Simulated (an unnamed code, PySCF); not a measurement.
System: C$_{2}$H$_{3}$S, charge 0, multiplicity 2. SMILES: [CH]1CS1
Coordinates optimised at B3LYP-D3(BJ)/def2-TZVP (unnamed code):
```xyz
6

C      0.0474    -0.7340    -0.7608
S     -0.0518    -0.0564     0.8225
C     -0.0222     0.7126    -0.8693
H      0.7760    -1.4417    -1.1277
H      0.8631     1.2990    -1.0997
H     -0.9618     1.1741    -1.1517
```
Charge 0, spin multiplicity 2.

Unscaled harmonic wavenumbers (cm⁻¹) in rising order, each level at the stationary point that it reaches from this structure (no distance between atoms moves by over 0.3 Å); the order of modes can differ between levels, and a negative number is imaginary. B3LYP-D3(BJ)/def2-TZVP (PySCF, at the structure above): 571, 668, 780, 903, 946, 1045, 1093, 1190, 1488, 3088, 3169, 3203.

HF/3-21G (unnamed code): 506, 598, 710, 904, 1006, 1163, 1197, 1209, 1606, 3329, 3421, 3433. Zero-point energy 27.3 against 25.9 kcal/mol; where all levels lie over 400 cm⁻¹, the wavenumbers are on average 1.024 times those of B3LYP-D3(BJ)/def2-TZVP.

B3LYP/6-31G* (unnamed code): 574, 705, 776, 915, 956, 1058, 1105, 1209, 1516, 3110, 3192, 3216. Zero-point energy 26.2 against 25.9 kcal/mol; where all levels lie over 400 cm⁻¹, the wavenumbers are on average 1.013 times those of B3LYP-D3(BJ)/def2-TZVP.
